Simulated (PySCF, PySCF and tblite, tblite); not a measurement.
# C₄H₈FN: a scan of pyramidal angle

How do energy and shieldings of C₄H₈FN (`F[C@@H]1CCNC1`) change along pyramidal angle?

Computed with tblite 0.8.0 (tight binding) and PySCF 2.14.0 (DFT, with response routines of our own); each step states its level. Atoms count from 0 throughout.

### 1 The starting structure

14 atoms, charge 0, multiplicity 1; geometry from: force field or distance geometry start.

Bonds of the start (Å): C1–C2 1.50, C1–C5 1.52, C1–H6 1.10, C2–C3 1.52, C2–H7 1.09, C2–H8 1.10, C3–H10 1.09, C3–H9 1.11, C3–N4 1.46, C5–H12 1.09, C5–H13 1.10, F0–C1 1.36, N4–C5 1.47, N4–H11 1.03.

### 2 GFN2-xTB relaxation, start minimum

What the job is given:

```
{"job": {"xc": "GFN2-xTB", "basis": "xTB", "kind": "relax"}, "charge": 0, "multiplicity": 1}
F      0.786800    -2.073900    -0.290800
C      0.238600    -1.033300     0.399100
C     -0.961500    -0.513200    -0.325600
C     -0.844400     1.000700    -0.201100
N      0.598000     1.238700    -0.288800
C      1.213900     0.134100     0.457900
H     -0.008900    -1.389400     1.409200
H     -1.898900    -0.877700     0.105600
H     -0.934200    -0.817100    -1.380700
H     -1.213200     1.331900     0.788000
H     -1.402500     1.525300    -0.970600
H      0.867100     1.134400    -1.275100
H      2.193700    -0.120000     0.056300
H      1.365000     0.459100     1.494500
```

Run with:

```
$ OMP_NUM_THREADS=1 python ens_run.py task.json out
```

This one command runs the whole study; its stages follow in the order run.

The program printed:

```text
step      E/eV     max force
  0    -552.29711    1.552
  1    -552.33947    0.423
  2    -552.35074    0.347
  3    -552.36163    0.224
  4    -552.36666    0.229
  5    -552.37138    0.140
  6    -552.37370    0.131
  7    -552.37520    0.085
  8    -552.37594    0.068
  9    -552.37637    0.046
 10    -552.37667    0.052
 11    -552.37700    0.062
 12    -552.37737    0.086
 13    -552.37777    0.084
 14    -552.37819    0.064
 15    -552.37856    0.055
 16    -552.37887    0.041
 17    -552.37914    0.045
 18    -552.37950    0.058
 19    -552.38006    0.088
 20    -552.38092    0.099
 21    -552.38203    0.091
 22    -552.38333    0.103
 23    -552.38488    0.103
 24    -552.38667    0.130
 25    -552.38854    0.132
 26    -552.39015    0.116
 27    -552.39133    0.092
 28    -552.39249    0.092
 29    -552.39382    0.107
 30    -552.39493    0.091
 31    -552.39548    0.072
 32    -552.39595    0.063
 33    -552.39626    0.045
 34    -552.39677    0.033
 35    -552.39699    0.028
 36    -552.39714    0.030
 37    -552.39724    0.028
 38    -552.39739    0.028
 39    -552.39755    0.026
 40    -552.39767    0.025
 41    -552.39774    0.026
 42    -552.39780    0.028
 43    -552.39790    0.031
 44    -552.39802    0.033
 45    -552.39816    0.032
 46    -552.39831    0.030
 47    -552.39848    0.030
 48    -552.39863    0.027
 49    -552.39871    0.017
 50    -552.39874    0.013
 51    -552.39876    0.009
 52    -552.39877    0.008
 53    -552.39878    0.006
 54    -552.39878    0.005
 55    -552.39879    0.003
 56    -552.39879    0.003
```

Gain 0.102 eV; displacement 0.22 Å root mean square.

### 3 Relaxed scan, pyramidal angle

What the job is given:

```
{"job": {"xc": "GFN2-xTB", "basis": "xTB", "coordinate": [["t", [11, 3, 5, 4], 0.3333333333333333], ["t", [3, 5, 11, 4], 0.3333333333333333], ["t", [5, 11, 3, 4], 0.3333333333333333]], "kind": "drive"}, "charge": 0, "multiplicity": 1}
F      0.862750    -1.926071    -0.590847
C      0.279020    -1.072697     0.329897
C     -1.036089    -0.513813    -0.227002
C     -0.802308     1.012591    -0.266599
N      0.636584     1.208530    -0.334121
C      1.172362     0.169830     0.527784
H      0.160855    -1.664466     1.241727
H     -1.891257    -0.784085     0.387436
H     -1.187961    -0.910539    -1.231122
H     -1.154361     1.466628     0.664717
H     -1.302141     1.498621    -1.102611
H      0.954654     1.049125    -1.286588
H      2.215562    -0.043434     0.300791
H      1.091652     0.509309     1.564369
```

The program printed:

```text
point  coordinate     E/eV
  0     38.200     -552.39878
  1     45.500     -552.29858
```

### 4 Relaxed scan, pyramidal angle

job is that of step 3.

The program printed:

```text
point  coordinate     E/eV
  0     28.500     -552.31566
  1     14.600     -552.13827
  2     -0.200     -552.07914
  3    -14.400     -552.17309
  4    -27.600     -552.28686
  5    -37.100     -552.29702
  6    -44.600     -552.13915
```

The highest point is number 2, 5.5 kcal/mol above the first.

### 5 Shieldings, coordinate held at -44.6: PBE0/pcSseg-1

What the job is given:

```
{"job": {"kind": "nmr", "xc": "PBE0", "basis": "pcSseg-1", "every": 1, "pop": false}, "charge": 0, "multiplicity": 1}
F      0.715363    -2.192775    -0.259813
C      0.228498    -1.088138     0.404614
C     -1.046377    -0.566873    -0.266723
C     -0.781708     0.932475    -0.379262
N      0.655230     0.998786    -0.704068
C      1.211736     0.087416     0.316711
H      0.074444    -1.416393     1.438450
H     -1.948955    -0.797588     0.294206
H     -1.113912    -1.010658    -1.259313
H     -1.017314     1.424727     0.575341
H     -1.364258     1.402731    -1.172855
H      0.924217     1.916212    -0.352751
H      2.199571    -0.258016     0.005602
H      1.292850     0.560585     1.303238
```

The program printed:

```text
coarse grid: 11456 points
cycle   1  E = -311.3407026840  dE =  7.151e-01  |g| = 5.246e-01  |ddm| = 3.203e+00
cycle   2  E = -311.3140677565  dE =  2.663e-02  |g| = 6.946e-01  |ddm| = 9.062e-01
cycle   3  E = -311.3927285521  dE = -7.866e-02  |g| = 5.992e-02  |ddm| = 5.037e-01
cycle   4  E = -311.3932514746  dE = -5.229e-04  |g| = 2.820e-02  |ddm| = 5.432e-02
cycle   5  E = -311.3934245910  dE = -1.731e-04  |g| = 5.044e-03  |ddm| = 2.389e-02
cycle   6  E = -311.3934299260  dE = -5.335e-06  |g| = 9.932e-04  |ddm| = 4.775e-03
final grid: 110408 points
cycle   7  E = -311.4348388779  dE = -3.856e-05  |g| = 8.649e-03  |ddm| = 2.979e-02
cycle   8  E = -311.4348272412  dE =  1.164e-05  |g| = 1.161e-02  |ddm| = 1.610e-02
cycle   9  E = -311.4348567569  dE = -2.952e-05  |g| = 9.660e-04  |ddm| = 8.793e-03
cycle  10  E = -311.4348568948  dE = -1.380e-07  |g| = 2.883e-04  |ddm| = 7.948e-04
cycle  11  E = -311.4348569071  dE = -1.230e-08  |g| = 3.886e-05  |ddm| = 1.904e-04
cycle  12  E = -311.4348569074  dE = -2.673e-10  |g| = 1.506e-05  |ddm| = 4.515e-05
converged SCF energy = -311.4348569074

GIAO shielding tensors (ppm)
atom      isotropic    diamagn.    paramagn.     s11        s22        s33       span
  0 F      365.926     471.628    -105.701    330.631    369.335    397.814     67.183
  1 C       89.942     243.041    -153.099     51.119     81.926    136.780     85.661
  2 C      149.035     247.872     -98.837    124.199    153.390    169.517     45.318
  3 C      132.769     247.887    -115.119    101.735    125.429    171.141     69.406
  4 N      208.337     316.232    -107.895    163.659    193.025    268.326    104.667
  5 C      125.563     247.161    -121.598    100.611    124.032    152.046     51.435
  6 H       26.447      29.449      -3.002     23.207     26.577     29.556      6.349
  7 H       29.525      29.483       0.042     25.713     27.443     35.418      9.706
  8 H       29.544      29.393       0.151     25.471     27.858     35.303      9.831
  9 H       29.287      30.920      -1.633     24.052     28.143     35.665     11.613
 10 H       28.349      29.168      -0.819     24.033     26.043     34.972     10.939
 11 H       30.799      31.448      -0.649     22.363     28.558     41.475     19.112
 12 H       28.139      28.703      -0.564     24.518     26.237     33.661      9.143
 13 H       28.896      30.563      -1.667     23.620     28.301     34.766     11.146
```

Run time: 9 s. Hardware: 1 thread of AMD EPYC 9B45, shared host; peak memory 0.69 GiB.

In short: HOMO -7.11 eV, LUMO 0.99 eV; dipole 2.94 D.

Orbitals, density, ELF and potential are computed afterwards from the orbital file.

Frontier orbitals at PBE0/pcSseg-1, with the share of their density that lies nearest to each atom:

```
orbital  energy (eV)                                        lies on
   HOMO        -7.11       N4 64 %; H9, H13 about 8 % each; H11 6 %
   LUMO         0.99  H9, H11, H13 about 18 % each; H6 11 %; H7 9 %
```

ELF in a plane through or near 5 of the atoms.

Ten even steps from '0' (0.00) to '9' (0.99):
```
0000000000000000000000000000
0000000000000000000000000000
0000000000000000000000000000
0000000000155100000000000000
0000000004899610000000000000
0000000004899720123431000000
0000000001599633467874000000
0000001111266674178986000000
0000278875487562346531000000
0000599993835018985100000000
0000599985388237564100000000
0000157745795684214322000000
0000000002425277444454100000
0000000002576543123443000000
0000000002466420002321000000
0000000000122100000000000000
0000000000000000000000000000
0000000000000000000000000000
0000000000000000000000000000
0000000000000000000000000000
```
The map spans 9.7 Å across and 9.3 Å up, centred on the molecule. Atoms in the plane (x, y in Å): C1 (1.0, -0.6), C2 (-0.5, -1.1), C3 (-1.3, 0.2), C5 (0.9, 0.9), H11 (-0.7, 2.0).

On the surface of density 0.002 e/bohr³ the electrostatic potential runs from -1.74 V near N4 to 1.52 V near H11.

### 6 Shieldings, coordinate held at -0.2: PBE0/pcSseg-1

What the job is given:

```
{"job": {"kind": "nmr", "xc": "PBE0", "basis": "pcSseg-1", "every": 1, "pop": false}, "charge": 0, "multiplicity": 1}
F      0.768637    -2.060792    -0.482145
C      0.257578    -1.097119     0.367230
C     -1.057559    -0.544679    -0.199392
C     -0.828926     0.969019    -0.362014
N      0.593635     1.102622    -0.353549
C      1.220514     0.099940     0.445283
H      0.135228    -1.600386     1.330989
H     -1.899628    -0.762794     0.453115
H     -1.234178    -1.013987    -1.166164
H     -1.301551     1.509749     0.478889
H     -1.254176     1.351775    -1.291955
H      1.091289     1.814067    -0.842671
H      2.204885    -0.171880     0.057596
H      1.332359     0.405696     1.502014
```

The program printed:

```text
coarse grid: 11456 points
cycle   1  E = -311.3383861493  dE =  7.710e-01  |g| = 5.292e-01  |ddm| = 3.231e+00
cycle   2  E = -311.3066112422  dE =  3.177e-02  |g| = 7.151e-01  |ddm| = 8.744e-01
cycle   3  E = -311.3909577855  dE = -8.435e-02  |g| = 4.971e-02  |ddm| = 5.055e-01
cycle   4  E = -311.3912954666  dE = -3.377e-04  |g| = 2.866e-02  |ddm| = 5.139e-02
cycle   5  E = -311.3914762864  dE = -1.808e-04  |g| = 4.320e-03  |ddm| = 2.343e-02
cycle   6  E = -311.3914795153  dE = -3.229e-06  |g| = 1.776e-03  |ddm| = 4.914e-03
final grid: 110408 points
cycle   7  E = -311.4326762288  dE = -3.238e-05  |g| = 9.361e-03  |ddm| = 2.525e-02
cycle   8  E = -311.4326603928  dE =  1.584e-05  |g| = 1.309e-02  |ddm| = 1.816e-02
cycle   9  E = -311.4326961766  dE = -3.578e-05  |g| = 8.644e-04  |ddm| = 1.001e-02
cycle  10  E = -311.4326963010  dE = -1.244e-07  |g| = 2.563e-04  |ddm| = 7.449e-04
cycle  11  E = -311.4326963109  dE = -9.907e-09  |g| = 4.384e-05  |ddm| = 1.730e-04
cycle  12  E = -311.4326963112  dE = -2.802e-10  |g| = 2.218e-05  |ddm| = 4.390e-05
converged SCF energy = -311.4326963112

GIAO shielding tensors (ppm)
atom      isotropic    diamagn.    paramagn.     s11        s22        s33       span
  0 F      359.919     472.587    -112.668    309.340    370.701    399.716     90.376
  1 C       87.101     242.809    -155.708     50.245     79.663    131.393     81.149
  2 C      149.081     248.410     -99.329    122.897    153.568    170.778     47.881
  3 C      138.696     242.927    -104.231    104.688    137.777    173.623     68.935
  4 N      242.294     323.838     -81.545    152.380    265.019    309.482    157.102
  5 C      129.914     243.604    -113.691    108.155    128.100    153.486     45.331
  6 H       26.391      29.343      -2.952     23.278     26.286     29.609      6.331
  7 H       29.620      29.602       0.019     25.503     27.668     35.690     10.187
  8 H       29.490      29.548      -0.058     25.194     28.106     35.170      9.976
  9 H       28.478      28.688      -0.210     22.176     27.150     36.109     13.933
 10 H       28.042      28.651      -0.609     23.947     25.883     34.295     10.348
 11 H       31.246      33.047      -1.800     21.628     28.507     43.605     21.977
 12 H       28.037      28.542      -0.505     24.550     25.902     33.658      9.109
 13 H       28.254      28.670      -0.416     22.402     27.180     35.180     12.778
```

It took 6.3 s on 1 thread of AMD EPYC 9B45, shared host; peak memory 0.7 GiB.

This run: HOMO -5.83 eV, LUMO 1.38 eV; dipole 1.68 D.

### 7 Shieldings, coordinate held at 45.5: PBE0/pcSseg-1

What the job is given:

```
{"job": {"kind": "nmr", "xc": "PBE0", "basis": "pcSseg-1", "every": 1, "pop": false}, "charge": 0, "multiplicity": 1}
F      0.891384    -1.888737    -0.615809
C      0.293408    -1.055968     0.315559
C     -1.020686    -0.499808    -0.241618
C     -0.792355     1.021476    -0.255035
N      0.657458     1.241722    -0.353292
C      1.167291     0.188488     0.534064
H      0.178241    -1.661610     1.218649
H     -1.880406    -0.782261     0.361397
H     -1.164427    -0.881578    -1.253306
H     -1.134870     1.461308     0.686672
H     -1.307211     1.520834    -1.075347
H      0.860805     0.841890    -1.272281
H      2.217749    -0.017470     0.330480
H      1.066844     0.527458     1.569057
```

The program printed:

```text
coarse grid: 11456 points
cycle   1  E = -311.3475623370  dE =  7.099e-01  |g| = 5.169e-01  |ddm| = 3.192e+00
cycle   2  E = -311.3228544088  dE =  2.471e-02  |g| = 6.821e-01  |ddm| = 8.395e-01
cycle   3  E = -311.3969682441  dE = -7.411e-02  |g| = 6.444e-02  |ddm| = 4.673e-01
cycle   4  E = -311.3976289511  dE = -6.607e-04  |g| = 2.757e-02  |ddm| = 5.852e-02
cycle   5  E = -311.3977959134  dE = -1.670e-04  |g| = 5.322e-03  |ddm| = 2.414e-02
cycle   6  E = -311.3978018807  dE = -5.967e-06  |g| = 8.520e-04  |ddm| = 4.966e-03
final grid: 110408 points
cycle   7  E = -311.4392238941  dE = -3.698e-05  |g| = 8.621e-03  |ddm| = 2.571e-02
cycle   8  E = -311.4392130858  dE =  1.081e-05  |g| = 1.152e-02  |ddm| = 1.545e-02
cycle   9  E = -311.4392412438  dE = -2.816e-05  |g| = 9.936e-04  |ddm| = 8.412e-03
cycle  10  E = -311.4392413933  dE = -1.496e-07  |g| = 2.777e-04  |ddm| = 8.301e-04
cycle  11  E = -311.4392414051  dE = -1.174e-08  |g| = 3.958e-05  |ddm| = 1.866e-04
cycle  12  E = -311.4392414053  dE = -2.672e-10  |g| = 1.792e-05  |ddm| = 4.565e-05
converged SCF energy = -311.4392414053

GIAO shielding tensors (ppm)
atom      isotropic    diamagn.    paramagn.     s11        s22        s33       span
  0 F      365.527     474.059    -108.532    305.948    363.908    426.727    120.779
  1 C       88.457     245.268    -156.811     51.190     81.132    133.048     81.858
  2 C      148.197     250.295    -102.097    122.839    152.789    168.964     46.125
  3 C      133.162     246.670    -113.509     92.063    136.303    171.119     79.057
  4 N      201.656     318.566    -116.910    178.153    202.000    224.814     46.661
  5 C      124.162     247.017    -122.855     94.413    129.522    148.552     54.139
  6 H       26.429      30.012      -3.583     23.258     26.153     29.876      6.618
  7 H       29.450      30.154      -0.704     25.180     27.497     35.671     10.491
  8 H       29.972      30.436      -0.464     25.689     28.330     35.897     10.207
  9 H       29.360      29.872      -0.512     23.809     27.918     36.352     12.543
 10 H       28.426      29.419      -0.993     23.624     26.691     34.965     11.341
 11 H       30.843      32.630      -1.787     24.529     28.646     39.354     14.825
 12 H       28.309      29.304      -0.995     24.204     26.708     34.016      9.811
 13 H       29.224      29.878      -0.653     24.211     27.773     35.689     11.477
```

Wall time 6.5 s (1 thread of AMD EPYC 9B45, shared host); peak memory 0.78 GiB.

In short: HOMO -7.20 eV, LUMO 1.26 eV; dipole 1.53 D.

(Part 1 of 4 ends here.)
